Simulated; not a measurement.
Input (PBE0/def2-TZVP):

Input:
```yaml
crystal:
  periodic: [false, false, false]
  atoms:
    - {symbol: Be, position_ang: [-0.00000000, -0.00000000, -0.26948411]}
    - {symbol: H, position_ang: [0.00000000, 0.00000000, 1.07793645]}
basis:
  gaussian:
    orbitals: def2-TZVP
hamiltonian:
  xc: {name: PBE0}
magnetization: {spin_polarized: true, initial_magnetization: 1}
```

Output:

```
Functional definition: PBE0
integrals: 0.00 GiB planned
185 factors; their error is unknown
mean field: 0.06 GiB planned
mean field evaluation 1: about -413.8635 eV, gradient 6.3e0 eV
mean field evaluation 2: about -414.2207 eV, gradient 2.1e0 eV
mean field evaluation 4: about -414.2695 eV, gradient 6.3e-2 eV
mean field evaluation 8: about -414.2658 eV, gradient 5.6e-4 eV
mean field -414.26583488 eV, -15.2239886325 hartree, gradient 1.2e-5 eV, S^2 0.750917; 0 other end points of the search recorded, 0 dependent functions left out
reference -414.26586382 eV, -15.2239896958 hartree; 3, 2 occupied and 22, 23 virtual orbitals, 185 factors
Total energy: -414.26586382 eV, -15.2239896958 hartree
```
